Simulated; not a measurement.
CuCl (zinc blende, space group No. 216), the unnamed program at the r²SCAN level (PAW), all energies at zero smearing, with the estimated change up to a 700 eV cutoff added, with one set of potentials and settings (totals compare only within such a set). Cell of 2 atoms (1 Cu, 1 Cl): -7715.865 eV.

```tsv
element	reference phase	E (eV/atom)
Cu	Fm-3m, 1 atoms in the cell	-6631.2396
Cl	Cmce, 4 atoms in the cell	-1083.6259
```

Formation energy per atom, worked out: (-7715.865 − 1×(-6631.2396) − 1×(-1083.6259))/2 = -0.500 eV/atom (-48 kJ per mol of atoms), at 0 K, without zero-point energy or fitted corrections.

Measured, for comparison: ΔH_f (eV/atom) -0.71 [room temperature; 298 K; as given in CRC Handbook of Chemistry and Physics, Standard Thermodynamic Properties of Chemical Substances] against -0.50. The calculation is for a static lattice.

Space group F-43m (zinc blende). The r²SCAN relaxation kept the symmetry of its start; phonons on a q-mesh show no instability. No spin polarisation was allowed. The references are the lowest solids computed at this level, not always the standard phases (solids in place of the gases).

Potentials: the later of the program's two PAW sets.
